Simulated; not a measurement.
Breaking the C1–F2 bond in CH3F (SMILES CF) (multiplicity 1 held, fragments rigid). Energies count from the point at 1.389 Å.
Geometry at that point (charge 0, multiplicity 1):
```xyz
5

C     -0.626     0.091     0.061
F      0.742    -0.108    -0.072
H     -0.906    -0.067     1.103
H     -0.865     1.112    -0.241
H     -1.149    -0.621    -0.580
```

Signs of static correlation in cc-pVTZ, with CASSCF(6,4), from runs.

| R (Å) | T1 of restricted CCSD | ⟨S²⟩ of UHF | largest double amplitude of restricted CCSD | weight of the CASSCF reference in MRCISD | CASSCF natural occupations |
|---|---|---|---|---|---|
| 1.111 | 0.008 | 0.000 | 0.026 | 0.923 | 2.00 2.00 1.99 0.01 |
| 1.250 | 0.008 | 0.000 | 0.025 | 0.922 | 2.00 2.00 1.99 0.01 |
| 1.389 | 0.009 | 0.000 | 0.040 | 0.920 | 2.00 2.00 1.98 0.02 |
| 1.528 | 0.011 | 0.000 | 0.046 | 0.919 | 2.00 2.00 1.96 0.04 |
| 1.667 | 0.015 | 0.000 | 0.066 | 0.918 | 2.00 2.00 1.94 0.06 |
| 1.876 | 0.022 | … | 0.109 | 0.917 | 2.00 2.00 1.89 0.11 |
| 2.084 | 0.034 | 0.692 | 0.168 | 0.917 | 2.00 2.00 1.81 0.19 |
| 2.431 | 0.062 | 0.921 | 0.270 | 0.919 | 2.00 2.00 1.59 0.41 |
| 2.779 | 0.101 | 0.984 | … | 0.920 | 2.00 2.00 1.37 0.63 |
| 3.195 | 0.154 | 1.005 | 0.701 | 0.921 | 2.00 2.00 1.19 0.81 |
| 3.751 | 0.208 | 1.011 | 1.088 | 0.921 | 2.00 2.00 1.07 0.93 |
| 4.446 | 0.233 | 1.012 | 1.344 | 0.921 | 2.00 2.00 1.02 0.98 |

Task: Fill in the missing entries.

Result: 
- 1.876, ⟨S²⟩ of UHF: 0.243
- 2.779, largest double amplitude of restricted CCSD: 0.425

Doubts at one or more of the structures used: active orbitals that take no part (SC-NEVPT2 on CASSCF(6,4)/cc-pVTZ); a restricted determinant that unrestricted orbitals would lower (R-CCSD(T)/cc-pVTZ); T1 above 0.05 (R-CCSD(T)/cc-pVTZ, U-CCSD(T)/cc-pVTZ); other coupled-cluster roots lie near (R-CCSD(T)/cc-pVTZ); a spin-contaminated determinant (U-CCSD(T)/cc-pVTZ).
